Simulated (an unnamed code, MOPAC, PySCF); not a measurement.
Dimer: CH4O (SMILES CO) (first 6 atoms) with CH4O (SMILES CO); geometry from B3LYP-D3(BJ)/def2-TZVP, rigid monomers moved along the line of their centres of mass till O2···H12 is 2.62 Å.
(charge 0, multiplicity 1):
```xyz
12

C      0.305    -0.593    -0.152
O     -0.633     0.239     0.535
H      0.065    -1.653    -0.036
H      1.276    -0.406     0.301
H      0.355    -0.342    -1.215
H     -1.512     0.089     0.173
C      0.565     0.528     4.671
O     -0.125    -0.501     3.988
H      1.475     0.841     4.143
H      0.857     0.137     5.646
H     -0.061     1.414     4.830
H     -0.375    -0.172     3.110
```

Monomers are frozen at their geometry in the pair; levels with a basis set take the counterpoise correction. Rows marked so take none.

Correlated levels freeze the cores. Rows in 6-31G* carry no dispersion term and start afresh at each structure (6-31G* with six Cartesian d functions). The state that PM3, PM7 reach isn't checked; PM7 holds dispersion and hydrogen-bond terms.

Run with the unnamed code (Gaussian basis) for Hartree–Fock, density functionals and correlated methods; MOPAC for PM3, PM7 (differences of heats of formation); PySCF for 6-31G* rows, the dispersion terms. Values without a source in brackets are computed.

```json
[
 {"level": "PM3", "interaction energy (kcal/mol)": "-1.33"},
 {"level": "PM7", "interaction energy (kcal/mol)": "-3.58"},
 {"level": "PBE-D3(BJ)/def2-TZVPPD", "interaction energy (kcal/mol)": "-3.55"},
 {"level": "BP86/6-31G* (no counterpoise)", "interaction energy (kcal/mol)": "…"},
 {"level": "B3LYP-D3(BJ)/def2-TZVPPD", "interaction energy (kcal/mol)": "-3.43"},
 {"level": "PBE0-D3(BJ)/def2-TZVPPD", "interaction energy (kcal/mol)": "-3.49"},
 {"level": "wB97M-V/def2-TZVPPD", "interaction energy (kcal/mol)": "-3.35"},
 {"level": "SCS-MP2/aug-cc-pVDZ", "interaction energy (kcal/mol)": "…"},
 {"level": "CCSD(T)/aug-cc-pVDZ", "interaction energy (kcal/mol)": "-3.29"}
]
```

### Question
Fill in the missing entries.

### Answer

- BP86/6-31G* (no counterpoise), interaction energy (kcal/mol): -3.88
- SCS-MP2/aug-cc-pVDZ, interaction energy (kcal/mol): -3.10

The unnamed code is an electronic-structure program.
